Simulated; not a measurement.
**HF/STO-3G run of MgNH2F (SMILES [NH2][Mg][F])**

Aim: the vertical ionisation energy of MgNH2F at HF/STO-3G, from 2 runs. 

Program for the calculation: unnamed code.

47 further runs of the same task are left out: 47 set aside as unsound or not needed. Runs told in other sessions of the task aren't counted.

## (1) The molecule

MgNH2F has 5 atoms, charge 0, and is taken as a singlet. SMILES: `[NH2][Mg][F]`. Geometry: relaxed at PBE0-D4/def2-TZVP.

Bond lengths: N1–Mg2 1.876 Å, Mg2–F3 1.755 Å, N1–H4 1.009 Å, N1–H5 1.009 Å. Angles: N1–Mg2–F3 180.0°, Mg2–N1–H4 126.3°, Mg2–N1–H5 126.3°, H4–N1–H5 107.3°.

## (2) A single-point energy at HF/STO-3G

Contents of molecule.yaml:

```yaml
crystal:
  periodic: [false, false, false]
  atoms:
    - {symbol: N, position_ang: [-0.550500, 0.605900, -0.218900]}
    - {symbol: Mg, position_ang: [0.668100, -0.744500, 0.240100]}
    - {symbol: F, position_ang: [1.808300, -2.007900, 0.669400]}
    - {symbol: H, position_ang: [-0.549300, 1.554100, 0.125000]}
    - {symbol: H, position_ang: [-1.326800, 0.518800, -0.857000]}
basis:
  gaussian:
    orbitals: STO-3G
output:
  orbitals: {seedname: orbitals}
hamiltonian:
  xc: hf
accuracy: high
```

Run with:

```
dft run molecule.yaml --threads 1 --pin off --max-ram 2610MiB --events-out events.jsonl --progress --plain --runs-dir runs
```

Standard output:

```text
Warning: RAYON_NUM_THREADS=1 ignored (pool sized by the plan → 1); use --threads N
Functional definition: HF
  name "HF"
  exchange = exact_x
  correlation = 0
362 factors; integrals over basis functions are off by at most 2.2e-7 eV
mean field evaluation 1: about -9523.6199 eV, gradient 2.7e1 eV
mean field evaluation 2: about -9523.6675 eV, gradient 2.7e1 eV
mean field evaluation 4: about -9526.3236 eV, gradient 1.2e0 eV
mean field evaluation 8: about -9526.3306 eV, gradient 7.1e-4 eV
mean field -9526.33062718 eV, -350.0861933699 hartree, gradient 2.3e-8 eV, S^2 0.000000; 0 other end points of the search recorded, 0 dependent functions left out
reference -9526.33062718 eV, -350.0861933699 hartree; 15, 15 occupied and 6, 6 virtual orbitals, 362 factors
Total energy: -9526.33062718 eV, -350.0861933699 hartree
```

Wall time 0.1 s (1 thread of Arm Neoverse V2, shared host).

## (3) The doublet cation, same level

Contents of job.yaml:

```yaml
basis:
  gaussian: {orbitals: STO-3G}
crystal:
  periodic: [false, false, false]
  atoms:
    - {symbol: "N", position_ang: [-0.550500, 0.605900, -0.218900]}
    - {symbol: Mg, position_ang: [0.668100, -0.744500, 0.240100]}
    - {symbol: F, position_ang: [1.808300, -2.007900, 0.669400]}
    - {symbol: H, position_ang: [-0.549300, 1.554100, 0.125000]}
    - {symbol: H, position_ang: [-1.326800, 0.518800, -0.857000]}
total_charge: 1
magnetization: {spin_polarized: true, initial_magnetization: 1}
hamiltonian: {xc: hf}
accuracy: high
output: {orbitals: {seedname: orbitals}}
```

Run with:

```
dft run job.yaml --threads 1 --pin off --max-ram 2610MiB --events-out events.jsonl --progress --plain --runs-dir runs
```

Standard output:

```text
Warning: RAYON_NUM_THREADS=1 ignored (pool sized by the plan → 1); use --threads N
[... 4 set-up lines as earlier in the session ...]
361 factors; integrals over basis functions are off by at most 2.2e-7 eV
mean field evaluation 1: about -9518.7305 eV, gradient 1.9e1 eV
mean field evaluation 2: about -9518.7618 eV, gradient 1.9e1 eV
mean field evaluation 4: about -9522.6492 eV, gradient 1.5e0 eV
mean field evaluation 8: about -9522.6805 eV, gradient 1.4e-3 eV
mean field evaluation 16: about -9521.0513 eV, gradient 9.7e-2 eV
mean field -9522.68051794 eV, -349.9520543296 hartree, gradient 2.8e-8 eV, S^2 0.759141; 0 other end points of the search recorded, 0 dependent functions left out
reference -9522.68051794 eV, -349.9520543296 hartree; 15, 14 occupied and 6, 7 virtual orbitals, 361 factors
Total energy: -9522.68051794 eV, -349.9520543296 hartree
```

Wall time 0.12 s (1 thread of Arm Neoverse V2, shared host).

## (4) Summary of results

Level: HF/STO-3G.

```
                                          quantity          value
                      singlet MgNH2F: total energy  -350.08619 Eh
                       singlet MgNH2F: HOMO energy       -6.00 eV
                       singlet MgNH2F: LUMO energy       11.11 eV
                     singlet MgNH2F: HOMO–LUMO gap       17.12 eV
                      doublet cation: total energy  -349.95205 Eh
doublet cation: HOMO energy (highest over α and β)      -13.65 eV
 doublet cation: LUMO energy (lowest over α and β)       -1.52 eV
                              doublet cation: ⟨S²⟩          0.759
vertical ionisation energy (to the doublet cation)       3.650 eV
```

**Reading.** Removing an electron at fixed nuclei costs 3.65 eV (84 kcal/mol). The negative HOMO energy of the first species, 6.00 eV, lies 2.35 eV above that difference. In a minimal basis such a difference can be off by several eV, whatever the method.
